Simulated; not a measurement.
Reaction (substitution at a C–C bond): `CCOC#N` + NH₃ → `N#COCN` + CH₄

Program: an electronic-structure code. Geometries: PBE0-D4/def2-TZVP. ΔE: electronic, gas phase. CCSD(T)/CBS adds triple-zeta CCSD(T) − MP2 to the extrapolated MP2 energy (def2 sets, frozen cores). This one scheme is used for every species. DFT in def2-TZVPP. Each species was taken in one conformer, which may not be the lowest.

| level | ΔE (eV) |
| --- | --- |
| ωB97M-V | 0.00 |
| BLYP | -0.12 |
| PBE0 | -0.04 |
| LC-ωPBE | -0.01 |
| CCSD(T)/def2-SVP | -0.07 |
| HF/def2-TZVPP | -0.01 |
| MP2/def2-TZVPP | 0.04 |
| CCSD/CBS(def2) | 0.07 |

Task: What does CCSD(T)/CBS give? (An estimate is asked.)

Result: The calculation gave: +0.06 eV. The listed levels differ from it by -0.06, -0.18, -0.10, -0.07, -0.13, -0.07, -0.02, 0.01 eV.

Largest T1 diagnostic among the species: 0.014.

From PBE to PBE0 (25 % exact exchange), in def2-TZVPP and without D4, ΔE moves by +0.05 eV. At CCSD(T), def2-SVP lies −0.13 eV from the extrapolated value and def2-TZVPP −0.03 eV. Leaving LDA and LC-ωPBE aside and taking each functional with its dispersion term where it has one, the values, not all of them listed here, spread over 0.10 eV, from BLYP-D4 to PBE-QIDH.

CCSD(T)/CBS has its own doubt, a few kJ/mol and more with outer-core shells, so smaller differences from it don't rank the levels.

Wall-clock times of runs on species here (4 to 10 atoms): BLYP-D4/def2-TZVPP single point (4 runs), 0.25 to 3.9 s each; PBE0-D4/def2-TZVP vibrational analysis (4 runs), 1.7 s to 4.3 min each. They ran on 2 threads of various AMD EPYC processors (where recorded). Some hosts were shared, so the times are rough. The program was a development build.
